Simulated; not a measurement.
in.yaml

```yaml
crystal:
  periodic: [false, false, false]
  atoms:
    - {symbol: N, position_ang: [0.000696, -0.000143, -0.133958]}
    - {symbol: H, position_ang: [1.885513, 0.026023, 0.630290]}
    - {symbol: H, position_ang: [-0.969544, 1.623694, 0.613760]}
    - {symbol: H, position_ang: [-0.925636, -1.647733, 0.617475]}
basis:
  gaussian: {orbitals: "6-31G*"}
correlation: {method: fic_mrcisd_q_relaxed, electrons: outside_noble_gas, active_space: {window: {electrons: 4, orbitals: 2}}}
frozen_core: true
```

```sh
$ dft run in.yaml --threads 1 --pin off --events-out ev --progress --plain --max-ram 2393MiB
```

Question: One thing in this input was set wrong on purpose, beside settings that are merely unusual. What is the gravest fault, and what does the program do?

Answer: Unknown input key. How the run ends: refused.
```
Error: YAML parse error: error: line 11 column 1: unknown field `frozen_core`, expected one of crystal, accuracy, basis, kpoints, hamiltonian, magnetization, projection, total_charge, correlation, batch, efield, external_charges, scf, relax, neb, saddle, md, ramp, phonons, dielectric, real_time, elastic, magnetic_configurations, gw, evaluate, workflow, output, checkpoint, execution
  --> <input>:11:1
   |
 9 |   gaussian: {orbitals: "6-31G*"}
10 | correlation: {method: fic_mrcisd_q_relaxed, electrons: outside_no…
11 | frozen_core: true
   | ^ unknown field `frozen_core`, expected one of crystal, accuracy, basis, kpoints, hamiltonian, magnetization, projection, total_charge, correlation, batch, efield, external_charges, scf, relax, neb, saddle, md, ramp, phonons, dielectric, real_time, elastic, magnetic_configurations, gw, evaluate, workflow, output, checkpoint, execution
```

The run behind this (4 atoms in its input) lasted 0.03 s of wall time on one thread of Arm Neoverse V1. The host was shared with other jobs. The program was a development build.
